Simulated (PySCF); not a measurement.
**[C4H10P]-: core ionisation energies**

C4H10P (charge -1).
Bonds: C1–P2, P2–C3, C3–C4, C3–C5. Hydrogens: H6, H7, H8 on C1; H9 on C3; H10, H11, H12 on C4; H13, H14, H15 on C5.

Level of theory: delta-SCF UKS SCAN, pcX-2 on the ionised atom, pcseg-1 elsewhere, spin-free X2C (PySCF 2.14.0). Binding energies are ΔSCF values: E(core-ionised, relaxed orbitals) − E(ground state) at a fixed geometry, referred to the vacuum level.

Question: List the computed XPS lines with their assignment.

Answer: 
| atom(s) | bonded to | level | binding energy (eV) | above the level's lowest (eV) | count |
| --- | --- | --- | --- | --- | --- |
| C1 | 3 H and P | C 1s | 284.94 | 0.00 | 1 |
| P2 | 2 C | P 1s | 2141.74 | 0.00 | 1 |
| C3 | 2 C, H and P | C 1s | 285.04 | +0.10 | 1 |
| C4/C5 | C and 3 H | C 1s | 285.68 | +0.74 | 2 |

The listed C 1s values span 0.74 eV, from C1 (bonded to 3 H and P) to C4/C5 (bonded to C and 3 H). Summing the Pauling electronegativity differences to the bonded atoms, each weighted by its formal bond order, gives -1.41 for the lowest site and -1.05 for the highest; the largest sum, -0.71, belongs to C3, 0.64 eV below the top.

Question: What is the longest wavelength that can ionise P 1s of P2 vertically?

Answer: λ = hc/E = 12398.42 eV Å / 2141.74 eV = 5.789 Å.

Question: Which photon energy gives electrons from P 1s of P2 a kinetic energy of 150 eV, and what is their de Broglie wavelength?

Answer: hν = 2141.74 + 150 = 2291.74 eV, recoil neglected; λ = 12.264 Å/√(E/eV) = 1.00 Å.

One atom of each set of topologically equivalent atoms was ionised and stands for the set; in this conformer not all members are related by symmetry, and their own values weren't computed. Not every level is listed. The species carries charge -1, so core ionisation leaves a neutral species. The basis sets have no added diffuse functions. Isolated species at its GFN2-xTB geometry (one conformer only).

The values belong to the conformer `[CH3:1][P-:2][CH:3]([CH3:4])[CH3:5]`: C1–P2–C3–C4 -76°.

The PySCF run behind this (15 atoms in its input) needed 3.3 min on one thread (processor not recorded).
